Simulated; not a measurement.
Rock-salt SrSe, treated with PBE0-D3(BJ) (plane waves, PAW).

Settings: plane-wave cutoff 460 eV, 8×8×8 k mesh, Fermi–Dirac smearing 0.01 eV, scalar-relativistic PAW data made under PBE.

Pressure at four volumes; x = ln(V/29.451 Å³). One pressure is withheld.

```tsv
V (Å³/atom)	x	P (GPa)
27.978	-0.0513	2.83
29.451	0.0000	0.05
29.882	0.0145	-0.64
30.923	0.0488	?
```

**Question.** Pass a parabola P(x) through the three rows shown, estimate the bulk modulus and its pressure derivative near zero pressure, and predict the withheld pressure.

**Answer.** Slopes between the rows: (0.05 − (2.83))/(0.0000 − (-0.0513)) = -54.19 and (-0.64 − (0.05))/(0.0145 − (0.0000)) = -47.59 GPa. Their difference over the span 0.0658 is c = 6.60/0.0658 = 100.3 GPa, so P(x) = 2.83 + (-54.19)(x − (-0.0513)) + 100.3 (x − (-0.0513))(x − (0.0000)). At the middle row B = −dP/dx = −[-54.19 + 100.3 × 0.0513] = 49.0 GPa, and B′ = dB/dP = 2c/B = 4.1. At x = 0.0488 the parabola gives -2.10 GPa; the run gives -2.09 GPa. The Birch–Murnaghan fit to the energies at all volumes has B0 = 48.5 GPa and B′ = 4.3.
